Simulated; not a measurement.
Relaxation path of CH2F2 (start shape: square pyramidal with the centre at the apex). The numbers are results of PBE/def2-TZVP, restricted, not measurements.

```xyz
5

C      0.0474     0.0474     0.4082
H      1.0232     0.0474    -0.0468
H      0.0474     1.0232    -0.0468
F     -1.1655     0.0474    -0.1573
F      0.0474    -1.1655    -0.1573
```
Charge 0, spin multiplicity 1.

Energy above the end point at the optimiser's evaluations (trial steps that it rejected included):

```csv
evaluation,kcal/mol
1,237.48
2,158.29
3,114.63
4,72.20
5,34.93
6,9.89
7,0.64
8,0.05
9,0.00
10,0.00
11,0.00
```

Distances along the way (Å):

| evaluation | C1–F5 | C1–F4 | C1–H2 |
|---|---|---|---|
| 1 | 1.34 | 1.34 | 1.08 |
| 3 | 1.43 | 1.44 | 1.22 |
| 5 | 1.47 | 1.40 | 1.13 |
| 7 | 1.38 | 1.37 | 1.12 |
| 9 | 1.37 | 1.37 | 1.10 |
| 11 | 1.37 | 1.37 | 1.10 |

Outcome: the intended bonds are there, in a shape that is tetrahedral; minimum (C2v).
